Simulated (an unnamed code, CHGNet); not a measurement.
# 1T (CdI2-type) HfTe2: c axis length by level of theory

No measured value is used here.

```
level (code)         value (Å)
-------------------  ---------
CHGNet 0.3.0             8.952
LDA (unnamed code)             6.507
PBE (unnamed code)             7.206
PBEsol+SOC (unnamed code)      6.625
PBE-D3(BJ) (unnamed code)      6.574
rVV10 (unnamed code)           6.748
HSE06 (unnamed code)           7.157
```

Density-functional levels without +SOC have no spin–orbit coupling. CHGNet 0.3.0: the layers keep nearly the thickness they have in PBE but lie much farther apart, and the potential's training data (PBE and PBE+U) have no dispersion term to hold them together. The facing Te atoms of neighbouring layers end close to the edge of the potential's range, where its forces between layers fade out, so this c axis reflects that cutoff and is no physical equilibrium spacing. CHGNet 0.3.0: the cell moved over 20 % in volume from its start. CHGNet 0.3.0, LDA, PBE, PBEsol+SOC, PBE-D3(BJ), rVV10, HSE06: the relaxation could not lower the start's symmetry, so the cell can be a saddle point above a distorted one. LDA: LDA has no dispersion term either, though it tends to give short spacings of layers, chains or molecules. PBE, PBEsol+SOC, HSE06: the cell comes from a level without a dispersion term, which matters for the spacing of layers, chains or molecules. HSE06: the cell was left under a pressure of about 0.04 GPa, which matters along so soft an axis, so its small difference from PBE is not resolved. Cutoffs and k meshes differ between the levels. The unnamed code's density-functional and Hartree–Fock values are scalar-relativistic unless marked +SOC, with PAW data made under PBE.

Machine-learned potentials (CHGNet 0.3.0) are trained on DFT data: a solid inside that data is no test of them.

The unnamed code is a program for electronic structure.
